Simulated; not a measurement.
Consider the substitution at a C–C bond: `CC#CC#CC1CC1` + H–F → `FC1CC1` + `C#CC#CC`.

Program: an electronic-structure code. Geometries: PBE0-D4/def2-TZVP. ΔE: electronic, gas phase. CCSD(T)/CBS is the MP2 limit (def2-TZVPP, def2-QZVPP) plus CCSD(T) − MP2 in def2-TZVPP, frozen cores. This one scheme is used for every species. Functionals use def2-TZVPP.

```
       level  ΔE (kJ/mol)
 LDA (SPW92)         78.0
   r2SCAN-D4         72.1
CAM-B3LYP-D4         64.2
 HF/def2-SVP         49.7
```

Question: What does CCSD(T)/CBS give? (An estimate is asked.)

Answer: Computed: +80.3 kJ/mol. The listed levels differ from it by -2.3, -8.2, -16.1, -30.6 kJ/mol.

Largest T1 diagnostic among the species: 0.013.

The D4 term adds +7.9 kJ/mol with B3LYP and +4.7 kJ/mol with PBE0; it sums over pairs of atoms, weighted by their polarisabilities, and B3LYP, whose exchange is more repulsive, gets the larger term. From BLYP to BHLYP (50 % exact exchange), in def2-TZVPP and without D4, ΔE moves by +4.1 kJ/mol. Leaving LDA and LC-ωPBE aside and taking each functional with its dispersion term where it has one, the values, not all of them listed here, spread over 18.8 kJ/mol, from CAM-B3LYP-D4 to PBE-QIDH. LDA lies +6.8 kJ/mol from PBE without D4.

B3LYP here is the variant with VWN-RPA as its local correlation; programs differ in this.

CCSD(T)/CBS has its own doubt, a few kJ/mol and more with outer-core shells, so smaller differences from it don't rank the levels.

Wall-clock times of runs on species here (2 to 16 atoms): CCSD(T)/def2-QZVPP single point, 0.75 s on 2 threads; PBE0-D4/def2-TZVP vibrational analysis (4 runs), 1.2 s to 2.5 min each on 2 threads, plus one NVIDIA H100 GPU for one of the runs. They ran on AMD EPYC 7R13 or Intel Xeon Platinum 8375C (where recorded). Some hosts and some GPUs were shared, and the program was a development build.
